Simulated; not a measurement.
The input, for the program:

```yaml
crystal:
  periodic: [false, false, false]
  atoms:
    - {symbol: Mo, position_ang: [0.000000, 0.000000, 0.000000]}
    - {symbol: H, position_ang: [0.000000, 0.000000, 4.593000]}
basis:
  gaussian: {orbitals: def2-TZVP}
total_charge: 1
magnetization: {spin_polarized: true, initial_magnetization: 4}
correlation: {method: ccsdt_q, electrons: outside_noble_gas}
```

```sh
$ dft run in.yaml --threads 1 --pin off --events-out ev --progress --plain --max-ram 2393MiB
```

The program prints:

```
645 factors; integrals over basis functions are off by at most 1.2e-7 eV
mean field evaluation 1: about -1832.3021 eV, gradient 2.6e1 eV
mean field evaluation 2: about -1832.3077 eV, gradient 2.6e1 eV
mean field evaluation 4: about -1838.2303 eV, gradient 1.0e1 eV
mean field evaluation 8: about -1844.4800 eV, gradient 3.5e-1 eV
mean field evaluation 16: about -1844.5749 eV, gradient 1.1e0 eV
mean field evaluation 32: about -1844.3930 eV, gradient 1.2e1 eV
mean field evaluation 64: about -1842.5873 eV, gradient 1.8e-2 eV
mean field evaluation 96: about -1843.4252 eV, gradient 1.6e0 eV
mean field evaluation 128: about -1843.1518 eV, gradient 6.8e-5 eV
mean field evaluation 160: about -1844.4814 eV, gradient 4.2e-3 eV
...
cycle  22  -1.40679058 eV  change   -5.8e-7 eV  update   4.0e-6
cycle  23  -1.40679090 eV  change   -3.2e-7 eV  update   4.7e-6
cycle  24  -1.40679052 eV  change    3.8e-7 eV  update   4.9e-6
cycle  25  -1.40679021 eV  change    3.1e-7 eV  update   4.7e-6
cycle  26  -1.40679034 eV  change   -1.3e-7 eV  update   4.2e-6
cycle  27  -1.40679055 eV  change   -2.1e-7 eV  update   3.4e-6
cycle  28  -1.40679059 eV  change   -3.9e-8 eV  update   3.5e-6
cycle  29  -1.40679043 eV  change    1.6e-7 eV  update   2.9e-6
cycle  30  -1.40679035 eV  change    7.8e-8 eV  update   1.0e-6
cycle  31  -1.40679042 eV  change   -6.1e-8 eV  update   6.4e-7
perturbative correction -0.00040495 eV, -0.0000148817 hartree
Total energy: -1847.32393626 eV, -67.8879024965 hartree
```

Ran on 1 thread of Arm Neoverse V1, shared host: 17 s wall, 0.22 GiB peak host memory.
